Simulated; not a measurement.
Input (B3LYP-D3(BJ)/def2-TZVP):

Input:
```yaml
crystal:
  periodic: [false, false, false]
  atoms:
    - {symbol: C, position_ang: [-0.01841796, -0.01463781, -0.58537806]}
    - {symbol: O, position_ang: [0.13896265, 0.04111335, 0.57449014]}
    - {symbol: H, position_ang: [-1.00119339, -0.24107996, -1.08365280]}
basis:
  gaussian:
    orbitals: def2-TZVP
hamiltonian:
  xc: b3lyp
  dispersion: d3bj
magnetization: {spin_polarized: true, initial_magnetization: 1}
phonons: {temperatures: {t_min: 298.15, t_max: 298.15, t_step: 100}}
```

Output:

```
Functional definition: B3LYP
integrals: 0.01 GiB planned
375 factors; their error is unknown
mean field: 0.15 GiB planned
mean field evaluation 1: about -3097.1161 eV, gradient 2.6e1 eV
mean field evaluation 2: about -3090.8455 eV, gradient 4.9e1 eV
mean field evaluation 4: about -3099.4772 eV, gradient 1.2e0 eV
mean field evaluation 8: about -3099.4887 eV, gradient 2.6e-2 eV
mean field evaluation 16: about -3099.4887 eV, gradient 4.4e-5 eV
mean field -3099.48870343 eV, -113.9041089421 hartree, gradient 4.4e-5 eV, S^2 0.753416; 0 other end points of the search recorded, 0 dependent functions left out
the calculation of the forces begins
reference -3099.48887535 eV, -113.9041152599 hartree; 8, 7 occupied and 60, 61 virtual orbitals, 375 factors
these checks for a lower state are left out or cut short: stability, starts, cluster_reference, orbital_swaps, neighbouring_geometries, increment
integrals: 0.01 GiB planned
375 factors; their error is unknown
mean field: 0.15 GiB planned
mean field -3099.48861906 eV, -113.9041058417 hartree, gradient 2.0e-6 eV, S^2 0.753433; 0 other end points of the search recorded, 0 dependent functions left out
the calculation of the forces begins
reference -3099.48879101 eV, -113.9041121606 hartree; 8, 7 occupied and 60, 61 virtual orbitals, 375 factors
these checks for a lower state are left out or cut short: stability, starts, cluster_reference, orbital_swaps, neighbouring_geometries, increment
integrals: 0.01 GiB planned
375 factors; their error is unknown
mean field: 0.15 GiB planned
mean field evaluation 32: about -3099.4886 eV, gradient 1.9e-6 eV
mean field -3099.48862835 eV, -113.9041061831 hartree, gradient 1.9e-6 eV, S^2 0.753400; 0 other end points of the search recorded, 0 dependent functions left out
the calculation of the forces begins
reference -3099.48880024 eV, -113.9041124999 hartree; 8, 7 occupied and 60, 61 virtual orbitals, 375 factors
these checks for a lower state are left out or cut short: stability, starts, cluster_reference, orbital_swaps, neighbouring_geometries, increment
integrals: 0.01 GiB planned
375 factors; their error is unknown
mean field: 0.15 GiB planned
mean field -3099.48855174 eV, -113.9041033676 hartree, gradient 2.2e-6 eV, S^2 0.753420; 0 other end points of the search recorded, 0 dependent functions left out
the calculation of the forces begins
reference -3099.48872370 eV, -113.9041096872 hartree; 8, 7 occupied and 60, 61 virtual orbitals, 375 factors
these checks for a lower state are left out or cut short: stability, starts, cluster_reference, orbital_swaps, neighbouring_geometries, increment
integrals: 0.01 GiB planned
375 factors; their error is unknown
mean field: 0.15 GiB planned
mean field -3099.48855348 eV, -113.9041034314 hartree, gradient 2.1e-6 eV, S^2 0.753412; 0 other end points of the search recorded, 0 dependent functions left out
the calculation of the forces begins
reference -3099.48872534 eV, -113.9041097473 hartree; 8, 7 occupied and 60, 61 virtual orbitals, 375 factors
these checks for a lower state are left out or cut short: stability, starts, cluster_reference, orbital_swaps, neighbouring_geometries, increment
integrals: 0.01 GiB planned
375 factors; their error is unknown
mean field: 0.15 GiB planned
mean field -3099.48868708 eV, -113.9041083412 hartree, gradient 1.9e-6 eV, S^2 0.753414; 0 other end points of the search recorded, 0 dependent functions left out
the calculation of the forces begins
reference -3099.48885898 eV, -113.9041146585 hartree; 8, 7 occupied and 60, 61 virtual orbitals, 375 factors
these checks for a lower state are left out or cut short: stability, starts, cluster_reference, orbital_swaps, neighbouring_geometries, increment
integrals: 0.01 GiB planned
375 factors; their error is unknown
mean field: 0.15 GiB planned
mean field evaluation 64: about -3099.4887 eV, gradient 2.0e-6 eV
mean field -3099.48868478 eV, -113.9041082568 hartree, gradient 2.0e-6 eV, S^2 0.753419; 0 other end points of the search recorded, 0 dependent functions left out
the calculation of the forces begins
reference -3099.48885671 eV, -113.9041145751 hartree; 8, 7 occupied and 60, 61 virtual orbitals, 375 factors
these checks for a lower state are left out or cut short: stability, starts, cluster_reference, orbital_swaps, neighbouring_geometries, increment
integrals: 0.01 GiB planned
375 factors; their error is unknown
mean field: 0.15 GiB planned
mean field -3099.48855726 eV, -113.9041035706 hartree, gradient 2.0e-6 eV, S^2 0.753410; 0 other end points of the search recorded, 0 dependent functions left out
the calculation of the forces begins
reference -3099.48872914 eV, -113.9041098870 hartree; 8, 7 occupied and 60, 61 virtual orbitals, 375 factors
these checks for a lower state are left out or cut short: stability, starts, cluster_reference, orbital_swaps, neighbouring_geometries, increment
integrals: 0.01 GiB planned
375 factors; their error is unknown
mean field: 0.15 GiB planned
mean field -3099.48855534 eV, -113.9041035001 hartree, gradient 2.0e-6 eV, S^2 0.753422; 0 other end points of the search recorded, 0 dependent functions left out
the calculation of the forces begins
reference -3099.48872730 eV, -113.9041098193 hartree; 8, 7 occupied and 60, 61 virtual orbitals, 375 factors
these checks for a lower state are left out or cut short: stability, starts, cluster_reference, orbital_swaps, neighbouring_geometries, increment
integrals: 0.01 GiB planned
375 factors; their error is unknown
mean field: 0.15 GiB planned
mean field -3099.48864621 eV, -113.9041068395 hartree, gradient 1.9e-6 eV, S^2 0.753402; 0 other end points of the search recorded, 0 dependent functions left out
the calculation of the forces begins
reference -3099.48881812 eV, -113.9041131568 hartree; 8, 7 occupied and 60, 61 virtual orbitals, 375 factors
these checks for a lower state are left out or cut short: stability, starts, cluster_reference, orbital_swaps, neighbouring_geometries, increment
integrals: 0.01 GiB planned
375 factors; their error is unknown
mean field: 0.15 GiB planned
mean field -3099.48863921 eV, -113.9041065821 hartree, gradient 2.1e-6 eV, S^2 0.753430; 0 other end points of the search recorded, 0 dependent functions left out
the calculation of the forces begins
reference -3099.48881114 eV, -113.9041129004 hartree; 8, 7 occupied and 60, 61 virtual orbitals, 375 factors
these checks for a lower state are left out or cut short: stability, starts, cluster_reference, orbital_swaps, neighbouring_geometries, increment
integrals: 0.01 GiB planned
375 factors; their error is unknown
mean field: 0.15 GiB planned
mean field evaluation 96: about -3099.4842 eV, gradient 1.7e-1 eV
mean field -3099.48869024 eV, -113.9041084574 hartree, gradient 1.7e-6 eV, S^2 0.753418; 0 other end points of the search recorded, 0 dependent functions left out
the calculation of the forces begins
reference -3099.48886214 eV, -113.9041147747 hartree; 8, 7 occupied and 60, 61 virtual orbitals, 375 factors
these checks for a lower state are left out or cut short: stability, starts, cluster_reference, orbital_swaps, neighbouring_geometries, increment
integrals: 0.01 GiB planned
375 factors; their error is unknown
mean field: 0.15 GiB planned
mean field -3099.48869051 eV, -113.9041084672 hartree, gradient 2.0e-6 eV, S^2 0.753414; 0 other end points of the search recorded, 0 dependent functions left out
the calculation of the forces begins
reference -3099.48886244 eV, -113.9041147855 hartree; 8, 7 occupied and 60, 61 virtual orbitals, 375 factors
Total energy: -3099.52153983 eV, -113.9053156578 hartree
Atom 0 at    -0.018418    -0.014638    -0.585378 Å, force    -0.001531    -0.000321     0.000974 eV/Å
Atom 1 at     0.138963     0.041113     0.574490 Å, force    -0.000061    -0.000042    -0.001595 eV/Å
Atom 2 at    -1.001193    -0.241080    -1.083653 Å, force     0.001593     0.000364     0.000621 eV/Å
Dipole moment:    -0.230693    -0.055367    -0.239579 e Å
Vibrations: 1107.57 1934.63 2642.91 cm⁻¹, zero-point energy 0.352432 eV
```

It need not be the lowest isomer of its formula.
